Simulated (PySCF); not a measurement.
**Dipole moment and polarisability of 2-butanethiol**

Compound: 2-butanethiol, C4H10S.
Geometry (GFN2-xTB, Å), atoms numbered from 1 in this order:
```
atom  x, y, z in Å
C1    -1.6933   -0.6323    0.3332
C2    -0.8132    0.5542   -0.0449
C3     0.5207    0.1283   -0.6502
C4     1.4325   -0.5962    0.3254
S5     1.3841    1.6002   -1.3376
H6    -2.6668   -0.2795    0.6648
H7    -1.8392   -1.2881   -0.5224
H8    -1.2493   -1.2091    1.1403
H9    -1.3419    1.1749   -0.7721
H10   -0.6256    1.1672    0.8409
H11    0.3467   -0.4927   -1.5330
H12    1.0086   -1.5607    0.5947
H13    2.4088   -0.7648   -0.1237
H14    1.5650   -0.0072    1.2317
H15    1.5585    2.2137   -0.1689
```

Level: CAM-B3LYP/def2-SVPD (PySCF), static field, nuclei fixed, core orbitals frozen in the response. The polarisability tensor in these axes (au):

```
x   75.17  5.54 -3.96
y    5.54 73.19 -6.39
z   -3.96 -6.39 65.69
```

Give the principal values, the mean and the anisotropy Δα = √{½[(α1 − α2)² + (α2 − α3)² + (α1 − α3)²]}.

Principal values 61.98, 69.22 and 82.84 au; mean 71.35 au = 10.57 Å³ = 11.76 × 10⁻⁴⁰ C²·m²/J; Δα = 18.34 au (26 % of the mean).

What is the dipole moment, and where does it point?

(-0.82, -1.04, 1.29) D, 1.85 D in size, pointing from the negative to the positive side. Measured along this direction, the outermost atoms are S5 at the negative end and H8 at the positive end.

What molar refraction does this α imply?

Lorentz–Lorenz: R = (4π/3)N_A α = 2.5225 cm³/(mol·Å³) × 10.57 Å³ = 26.7 cm³/mol, in the limit of long wavelengths.

What depolarisation ratio follows for Rayleigh scattering of linearly polarised light, taking the static tensor?

ρ = 3Δα²/(45ᾱ² + 4Δα²) = 1009.2/(229077 + 1345.6) = 0.00438.

In TDDFT the mean static polarisability is Σ f/ω² over all singlet excitations (ω in hartree). How much of it do the 8 lowest give? Their energies (eV) and oscillator strengths: 5.51, 0.0047; 6.21, 0.0351; 6.95, 0.0138; 7.39, 0.0201; 7.57, 0.0241; 8.08, 0.0127; 8.09, 0.0802; 8.37, 0.0221.

They add up to 2.87 au, 4.0 % of the 71.35 au; the largest single term is 0.91 au, from the state at 8.09 eV. Terms in order: 0.12, 0.67, 0.21, 0.27, 0.31, 0.14, 0.91, 0.23 au. Higher excitations give the rest. The strengths listed sum to 0.213.

Traceless (Buckingham) quadrupole moment about the centre of nuclear charge: eigenvalues?

-5.12, -0.26, 5.38 D·Å. The values depend on the origin, since the dipole doesn't vanish. The electronic extent ⟨r²⟩ about the same centre is 701 bohr², a root-mean-square distance of 1.98 Å for the 50 electrons.

One conformer (not necessarily the lowest) at the GFN2-xTB geometry, without solvent, vibrations or thermal averaging.

The TDDFT CAM-B3LYP/def2-SVPD run behind this (15 atoms in its input) needed 26 s (wall time) on one thread of Arm Neoverse V2, with a peak memory of 0.81 GiB. The host was shared with other jobs.
